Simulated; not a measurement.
Input file:

```yaml
crystal:
  periodic: [false, false, false]
  atoms:
    - {symbol: Si, position_ang: [0.000000, 0.000000, -0.074022]}
    - {symbol: N, position_ang: [0.000000, 0.000000, -1.630957]}
    - {symbol: H, position_ang: [0.000000, 0.000000, 1.704978]}
basis:
  gaussian: {orbitals: 6-31G}
magnetization: {spin_polarized: false}
correlation: {method: bccd, electrons: outside_noble_gas}
```

```sh
$ dft run in.yaml --threads 1 --pin off --events-out ev --progress --plain --max-ram 2393MiB
```

The program prints:

```
305 factors; integrals over basis functions are off by at most 1.5e-4 eV
mean field evaluation 1: about -9345.1972 eV, gradient 5.0e1 eV
mean field evaluation 2: about -9345.2000 eV, gradient 5.0e1 eV
mean field evaluation 4: about -9352.2874 eV, gradient 3.6e0 eV
mean field evaluation 8: about -9352.4084 eV, gradient 2.3e-1 eV
mean field evaluation 16: about -9352.3721 eV, gradient 1.3e0 eV
mean field evaluation 32: about -9344.4162 eV, gradient 2.2e-1 eV
mean field evaluation 64: about -9343.5661 eV, gradient 2.3e-3 eV
mean field -9352.40945030 eV, -343.6947080077 hartree, gradient 2.9e-6 eV, S^2 0.000000; 0 other end points of the search recorded, 0 dependent functions left out; unrestricted orbitals would lower it
6 core orbitals not correlated: weight in the atoms' cores, before any rotation towards them, 1.000 or more for the frozen orbitals, at most 0.000 for the correlated occupied ones
reference -9352.40945030 eV, -343.6947080077 hartree; 5, 5 occupied and 13, 13 virtual orbitals, 305 factors
second order -6.58521996 eV of doubles, -0.00000000 eV of singles
cycle   1  -5.22362969 eV  change     1.4e0 eV  update   2.0e-1
cycle   2  -5.86001634 eV  change   -6.4e-1 eV  update   1.3e-1
cycle   3  -6.05031884 eV  change   -1.9e-1 eV  update   4.6e-2
cycle   4  -6.11738410 eV  change   -6.7e-2 eV  update   2.1e-2
cycle   5  -6.13847700 eV  change   -2.1e-2 eV  update   7.8e-3
cycle   6  -6.15352097 eV  change   -1.5e-2 eV  update   3.5e-3
cycle   7  -6.14955776 eV  change    4.0e-3 eV  update   1.6e-3
cycle   8  -6.14921141 eV  change    3.5e-4 eV  update   4.4e-4
cycle   9  -6.14953095 eV  change   -3.2e-4 eV  update   2.2e-4
cycle  10  -6.14916475 eV  change    3.7e-4 eV  update   1.2e-4
cycle  11  -6.14904148 eV  change    1.2e-4 eV  update   3.4e-5
cycle  12  -6.14901470 eV  change    2.7e-5 eV  update   1.5e-5
cycle  13  -6.14899480 eV  change    2.0e-5 eV  update   7.1e-6
cycle  14  -6.14898141 eV  change    1.3e-5 eV  update   2.2e-6
cycle  15  -6.14898554 eV  change   -4.1e-6 eV  update   7.8e-7
WARN: the results are in doubt because among natural orbitals full CI differs from the method by -0.230 eV
Total energy: -9358.55843584 eV, -343.9206790585 hartree
In doubt: among natural orbitals full CI differs from the method by -0.230 eV
```

Ran on 1 thread of Arm Neoverse V1, shared host: 0.39 s wall, 0.14 GiB peak host memory.
